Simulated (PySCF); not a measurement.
Compound: C₃H₄S₂.
Structure used (GFN2-xTB), in Å, numbered top down from 1:
```xyz
9
C3H4S2 angstrom
C     -1.404   -0.280   -0.133
S     -0.380    0.849   -1.128
C      1.234    0.681   -0.412
C      1.550   -0.068    0.595
S      1.874   -0.993    1.814
H     -1.804   -1.049   -0.787
H     -2.214    0.294    0.308
H     -0.793   -0.726    0.643
H      1.951    1.299   -0.925
```

Theory: delta-SCF UKS SCAN, pcX-2 on the ionised atom, pcseg-1 elsewhere, spin-free X2C in PySCF. Each 1s hole has a ground state of its own, since the core basis sits on the ionised atom alone.

| ionised atom | basis functions | E(ground) (Eh) | E(ionised) (Eh) |
| --- | --- | --- | --- |
| C1 | 129 | -915.00897 | -904.29608 |
| C3 | 129 | -915.01287 | -904.31917 |
| S2 | 140 | -915.14486 | -824.10028 |
| S5 | 140 | -915.14385 | -824.10029 |

What are the 1s binding energies?

E(ionised) − E(ground), at 27.2114 eV a hartree:

```csv
atom,environment,difference (Eh),binding energy (eV)
C1,S-methyl carbon,10.71289,291.51
C3,outer carbon of cumulated double bonds,10.69370,290.99
S2,sulfide sulfur,91.04458,2477.45
S5,sulfur bonded to C,91.04356,2477.42
```

How much do the ground-state energies differ, and what would follow from using one of them for all holes?

They run from -915.1449 Eh (core basis on S2) to -915.0090 Eh (on C1), 0.1359 Eh or 3.70 eV apart, though the state is the same; only basis and grid differ. Pairing the ion of C1 with the ground state of S2 would put its binding energy 3.70 eV too high.

Only 1s holes are shown. The structure is a single GFN2-xTB conformer in the gas phase; no vibrational or solvent corrections.

On one thread of an x86-64 server, shared host, this took 44 s of wall time.
